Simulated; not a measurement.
# bcc Ta

The numbers are results of PBE (plane waves, PAW), not measurements.

Run with plane-wave cutoff 500 eV, 16×8×1 k mesh (along the axes of the cell as run), Fermi–Dirac smearing 0.1 eV, scalar-relativistic PAW data made under PBE.

Cell: relaxed at this level.

```
Quantity                              Value
--------------------------------  ---------
surface energy of the (210) face  2.55 J/m²
work function of the (210) face     4.09 eV
```

The slab of 20 atoms is relaxed and unreconstructed.

Spin–orbit coupling is not included.

Computing time: around 2.5 core-hours (rough).
